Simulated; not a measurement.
Cost and result for the atomization energy of CH3NOS (`NC(O)=S`) (7 atoms, 6 bonds).

```csv
atom,x (Å),y (Å),z (Å)
N1,-0.958,0.374,-0.176
C2,0.188,-0.195,0.201
O3,1.189,0.149,-0.617
S4,0.384,-1.195,1.496
H5,-1.787,0.194,0.357
H6,-0.992,0.974,-0.983
H7,1.975,-0.300,-0.277
```

Total charge 0; spin multiplicity 1. Geometry: relaxed with PBE0-D4/def2-TZVP. It is one conformer, not always the lowest. Program: an electronic-structure code. All runs use 2 threads of an Arm Neoverse V1 on a shared host. Times are those of one run each, without the atoms' runs, and a repeat can differ threefold. Electronic energies, without spin–orbit coupling; frozen cores. CCSD(T)/CBS adds CCSD(T) − MP2 in def2-TZVPP to the MP2 limit, and its time is that of the two runs behind it. T1 = 0.016. HSE06 is the plane-wave form, built on full-range PBE exchange.

CCSD(T)/CBS is a level of theory with its own doubt, some kJ/mol a heavy atom from the limit and from the frozen cores, so smaller differences don't rank the functionals.

```tsv
level	functions	wall time
LDA (SPW92)/def2-TZVPP	177	1.1 s
BLYP-D4/def2-TZVPP	177	2 s
CCSD(T)/def2-SVP	75	2 s
PBE-D4/def2-TZVPP (with forces)	177	2.3 s
BHLYP-D4/def2-TZVPP	177	2.5 s
PBE0-D4/def2-TZVPP	177	2.6 s
HSE06-D4/def2-TZVPP	177	2.7 s
r2SCAN-D4/def2-TZVPP (with forces)	177	4.4 s
r2SCANh-D4/def2-TZVPP	177	4.4 s
PBE-QIDH/def2-TZVPP	177	4.6 s
MP2/def2-QZVPP	331	14 s
CCSD(T)/def2-TZVPP	177	47 s
CCSD(T)/CBS(def2)	–	61 s
```

**Question.** What atomization energy does each give, and how far from CCSD(T)/CBS? (Best estimate.)

**Answer.** Computed: 
```json
{"level": "LDA (SPW92)/def2-TZVPP", "atomization (kcal/mol)": "758.7", "difference from CCSD(T)/CBS": "128.0", "per bond": "21.3"}
{"level": "BLYP-D4/def2-TZVPP", "atomization (kcal/mol)": "641.3", "difference from CCSD(T)/CBS": "10.6", "per bond": "1.8"}
{"level": "CCSD(T)/def2-SVP", "atomization (kcal/mol)": "583.5", "difference from CCSD(T)/CBS": "-47.2", "per bond": "-7.9"}
{"level": "PBE-D4/def2-TZVPP (with forces)", "atomization (kcal/mol)": "661.9", "difference from CCSD(T)/CBS": "31.2", "per bond": "5.2"}
{"level": "BHLYP-D4/def2-TZVPP", "atomization (kcal/mol)": "600.1", "difference from CCSD(T)/CBS": "-30.6", "per bond": "-5.1"}
{"level": "PBE0-D4/def2-TZVPP", "atomization (kcal/mol)": "637.6", "difference from CCSD(T)/CBS": "6.9", "per bond": "1.1"}
{"level": "HSE06-D4/def2-TZVPP", "atomization (kcal/mol)": "638.4", "difference from CCSD(T)/CBS": "7.7", "per bond": "1.3"}
{"level": "r2SCAN-D4/def2-TZVPP (with forces)", "atomization (kcal/mol)": "636.2", "difference from CCSD(T)/CBS": "5.5", "per bond": "0.9"}
{"level": "r2SCANh-D4/def2-TZVPP", "atomization (kcal/mol)": "628.4", "difference from CCSD(T)/CBS": "-2.3", "per bond": "-0.4"}
{"level": "PBE-QIDH/def2-TZVPP", "atomization (kcal/mol)": "625.4", "difference from CCSD(T)/CBS": "-5.3", "per bond": "-0.9"}
{"level": "MP2/def2-QZVPP", "atomization (kcal/mol)": "640.8", "difference from CCSD(T)/CBS": "10.1", "per bond": "1.7"}
{"level": "CCSD(T)/def2-TZVPP", "atomization (kcal/mol)": "607.6", "difference from CCSD(T)/CBS": "-23.1", "per bond": "-3.9"}
{"level": "CCSD(T)/CBS(def2)", "atomization (kcal/mol)": "630.7", "difference from CCSD(T)/CBS": "0.0", "per bond": "0.0"}
```

In def2-TZVPP, CCSD(T) changes the Hartree–Fock value by +202.4 kcal/mol (the triples alone add +15.3 kcal/mol) and MP2 changes it by +222.0 kcal/mol; breaking electron pairs costs correlation energy, which Hartree–Fock lacks. From r2SCAN to r2SCAN0 (25 % exact exchange), in def2-TZVPP and without D4, the atomization energy moves by −19.1 kcal/mol: exact exchange takes away binding that semilocal exchange gives to molecules. At CCSD(T), def2-SVP lies −47.2 kcal/mol from the extrapolated value and def2-TZVPP −23.1 kcal/mol: correlation converges slowly with the basis, and small sets miss more of it in the bonded molecule than in its fragments.
